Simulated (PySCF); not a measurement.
**P2H4 (diphosphine) at 6 levels**

Aim: a comparison of 6 runs (HF/3-21G, B2PLYP/aug-cc-pVDZ, BHLYP/aug-cc-pVDZ, M06-2X/aug-cc-pVDZ, PBE0/aug-cc-pVDZ, SCS-MP2/aug-cc-pVDZ) of P2H4 (diphosphine). 

Program for the calculation: PySCF 2.14.0.

2 further runs of the same task are left out: 2 set aside as unsound or not needed. Runs told in other sessions of the task aren't counted.

## 1. Starting point

P2H4: 6 atoms, total charge 0, spin state singlet. As SMILES, `PP`. The coordinates come from a PBE0-D4/def2-TZVP relaxation. This is one conformer, not always the lowest.

Bond lengths: P1–P2 2.227 Å, P1–H3 1.422 Å, P1–H4 1.422 Å, P2–H5 1.422 Å, P2–H6 1.422 Å. Angles: P1–P2–H5 93.6°, P1–P2–H6 93.6°, P2–P1–H3 93.6°, P2–P1–H4 93.6°, H5–P2–H6 92.0°, H3–P1–H4 92.0°.

## 2. The energy at HF/3-21G (run 1)

start.xyz reads:

```xyz
6
H4P2
P      0.365100    -1.048800    -0.082300
P     -0.365200     1.049100     0.078100
H     -0.497000    -1.521600     0.945000
H     -0.572100    -1.392900    -1.094900
H      0.502800     1.524600    -0.942900
H      0.566400     1.389600     1.097000
```

job.py reads:

```python
from pyscf import gto

system = gto.M(
    atom='start.xyz',
    verbose=3,
    max_memory=1860,
    spin=0,
    basis='3-21g',
)

myscf = system.RHF()
myscf.conv_tol = 1e-10
myscf.kernel()
if not myscf.converged:
    myscf = myscf.newton().run(myscf.mo_coeff, myscf.mo_occ)

etot = myscf.e_tot
print('Final energy', etot)
```

On the command line:

```console
OMP_NUM_THREADS=1 python job.py
```

The log of the run:

```text
converged SCF energy = -680.27012545624
Final energy -680.2701254562402
```

It took 0.83 s on 1 thread of Arm Neoverse V1, shared host; peak memory 0.12 GiB.

## 3. A single-point energy at B2PLYP/aug-cc-pVDZ (run 2)

calc.py reads:

```python
# PP
from pyscf import gto, dft, mp

mol = gto.M(
    atom=[
    ('P', (0.365100, -1.048800, -0.082300)),
    ('P', (-0.365200, 1.049100, 0.078100)),
    ('H', (-0.497000, -1.521600, 0.945000)),
    ('H', (-0.572100, -1.392900, -1.094900)),
    ('H', (0.502800, 1.524600, -0.942900)),
    ('H', (0.566400, 1.389600, 1.097000)),
],
    max_memory=1860,
    charge=0,
    verbose=4,
    spin=0,
    basis='aug-cc-pvdz',
)

mf = dft.RKS(mol)
mf.xc = '0.53*HF + 0.47*B88, 0.73*LYP'
mf.grids.level = 5
mf.conv_tol = 1e-10
mf.kernel()
if not mf.converged:
    mf = mf.newton().run(mf.mo_coeff, mf.mo_occ)

pt = mp.MP2(mf, frozen=10).run()
etot = mf.e_tot + 0.27 * pt.e_corr
print('PT2 part  %.8f' % (0.27 * pt.e_corr))
print('E(%s) = %.9f' % ('B2PLYP', etot))
```

On the command line:

```console
OMP_NUM_THREADS=1 python calc.py
```

The log of the run:

```text
PySCF version 2.14.0

[... 74 lines left out ...]
converged SCF energy = -684.735696550042
[... 1 line left out ...]
******** <class 'pyscf.mp.mp2.RMP2'> ********
nocc = 7, nmo = 80
frozen orbitals 10
E(RMP2) = -685.070008972336  E_corr = -0.334312422294133
E(SCS-RMP2) = -685.077395055091  E_corr = -0.341698505049423
E_corr(same-spin) = -0.0686266173502344
E_corr(oppo-spin) = -0.265685804943898
PT2 part  -0.09026435
E(B2PLYP) = -684.825960904
```

Run time: 13 s. Hardware: 1 thread of Arm Neoverse V1, shared host; peak memory 0.44 GiB.

Runs 3 to 5 aren't shown in full; the table further down has their settings and results.

## 4. The energy at SCS-MP2/aug-cc-pVDZ (run 6)

run.py reads:

```python
# PP
from pyscf import gto, mp

mol = gto.Mole()
mol.atom = '''
P      0.689939    -1.981945    -0.155524
P     -0.690128     1.982512     0.147588
H     -0.939194    -2.875407     1.785791
H     -1.081112    -2.632200    -2.069061
H      0.950154     2.881076    -1.781823
H      1.070341     2.625963     2.073030
'''
mol.verbose = 3
mol.max_memory = 1860
mol.basis = 'aug-cc-pvdz'
mol.unit = 'bohr'
mol.charge = 0
mol.build()

calc0 = mol.RHF()
calc0.conv_tol = 1e-10
calc0.kernel()
if not calc0.converged:
    calc0 = calc0.newton().run(calc0.mo_coeff, calc0.mo_occ)

pt = mp.MP2(calc0, frozen=10).run()
energy = calc0.e_tot + 1.2 * pt.e_corr_os + pt.e_corr_ss / 3
print(f'total energy: {energy:.8f} hartree')
```

On the command line:

```console
OMP_NUM_THREADS=1 python run.py
```

The log of the run:

```text
converged SCF energy = -683.79660406551
E(RMP2) = -684.062378105569  E_corr = -0.265774040058646
E(SCS-RMP2) = -684.069504135504  E_corr = -0.272900069993331
total energy: -684.06950414 hartree
```

Wall time 2.1 s (1 thread of Arm Neoverse V1, shared host); peak memory 0.2 GiB.

## 5. All runs side by side

```
run                level  frozen core orbitals  integration grid  energy (Eh)  dipole moment (D) of the reference  HOMO energy (eV)  LUMO energy (eV)  wall time
  1             HF/3-21G                     –                 –  -680.270125                                0.01             -9.36              3.19     0.83 s
  2   B2PLYP/aug-cc-pVDZ                    10                 5  -684.825961                                0.00             -7.76              0.17       13 s
  3    BHLYP/aug-cc-pVDZ                     –                 5  -685.089702                                0.00             -7.83              0.03       12 s
  4   M06-2X/aug-cc-pVDZ                     –                 5  -685.042414                                0.00             -7.85             -0.22       24 s
  5     PBE0/aug-cc-pVDZ                     –                 5  -684.837049                                0.00             -6.90             -0.43       11 s
  6  SCS-MP2/aug-cc-pVDZ                    10                 –  -684.069504                                0.00             -9.28              0.97      2.1 s
```

## 6. Results

| quantity | value |
| --- | --- |
| run 6: total energy | -684.06950 Eh |
| run 6: dipole moment (Hartree–Fock density) | 0.00 D |
| run 6: HOMO energy (Hartree–Fock orbitals) | -9.28 eV |
| run 6: LUMO energy (Hartree–Fock orbitals) | 0.97 eV |
| run 6: HOMO–LUMO gap (Hartree–Fock orbitals) | 10.25 eV |
| run 6: correlation energy (10 core orbitals frozen) | -272.9 mEh |

**Reading.** Over runs 1, 2, 3, 4, 5 the HOMO–LUMO gap runs from 6.47 eV (PBE0/aug-cc-pVDZ) to 12.56 eV (HF/3-21G). The two ends differ in method and basis. Totals of different functionals can't be ranked against each other. All runs together took 63 s, the longest 24 s.
